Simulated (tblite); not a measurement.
Compound: C3H6P (charge +1).
SMILES: `C[PH+]1C=C1`

Level: GFN2-xTB in tblite, geometry and Hessian alike; calculated harmonic values, unscaled, isolated species. Errors from tens to a few hundred cm⁻¹ against measured bands are possible. Modes of hydrogen on phosphorus can be 10 to 20 % off.

Harmonic wavenumbers (cm⁻¹): 111.4, 172.5, 227.2, 512.6, 673.9, 734.0, 739.4, 743.4, 790.3, 846.2, 876.7, 907.2, 931.8, 972.9, 1308.1, 1369.8, 1382.4, 1602.6, 2354.7, 2978.0, 2980.3, 2985.3, 3127.5, 3150.7.

A = 14950, B = 4336, C = 4334 MHz; mass 73.021 u (most abundant isotopes); point group Cs, symmetry number 1.

Q: What is the zero-point energy?

A: ½Σν̃ = 16239 cm⁻¹ = 194.27 kJ/mol.

Q: Give the ideal-gas entropy at 400 K and 1 bar in the rigid-rotor, harmonic-oscillator model (classical rotation).

A: Translation 168.48, rotation 106.39, vibration 62.84: S = 337.7 J/(mol K).

Q: And Cp and H(400 K) − H(0)?

A: Cp = 111.66 J/(mol K), of which vibrations give 78.40 (their classical limit is 24 R = 199.5); H(400 K) − H(0) = 27.70 kJ/mol without the zero-point energy, 14.39 from vibrations.

Q: Which modes carry the vibrational entropy at 400 K?

A: 111.4 cm⁻¹: 15.97; 172.5 cm⁻¹: 12.41; 227.2 cm⁻¹: 10.22; 512.6 cm⁻¹: 4.31; 673.9 cm⁻¹: 2.73; 734.0 cm⁻¹: 2.30 J/(mol K); the other 18 give 14.89 together.

Q: Blend soft modes into free rotors: weight 1/[1 + (100 cm⁻¹/ν̃)⁴] for the oscillator and the rest for a rotor with moment μB/(μ + B), μ = h/(8π²ν), B = 10⁻⁴⁴ kg m². What vibrational entropy results?

A: 61.40 J/(mol K) in place of 62.84, which changes −T·S at 400 K by +0.58 kJ/mol.

Q: How do the functions run with temperature in this model?

A: 
```csv
T (K),S (J/(mol K)),Cp (J/(mol K)),H − H(0) (kJ/mol),G − H(0) (kJ/mol),ln q(vib)
100,238.1,49.2,3.96,-19.84,0.35
200,277.2,66.9,9.70,-45.73,1.21
300,308.7,90.4,17.56,-75.05,2.18
500,364.5,128.6,39.75,-142.52,4.33
800,433.1,162.6,83.90,-262.56,7.64
1000,471.0,177.5,117.99,-353.06,9.74
```

q(vib) and H(0) count from the zero-point level.

Q: What must be added to the electronic energy to get the Gibbs energy at 400 K and 1 bar?

A: ZPE + [H(400 K) − H(0)] − T·S = 194.27 + 27.70 − 135.08 = 86.89 kJ/mol.

Hindered rotation and anharmonicity are outside this model.
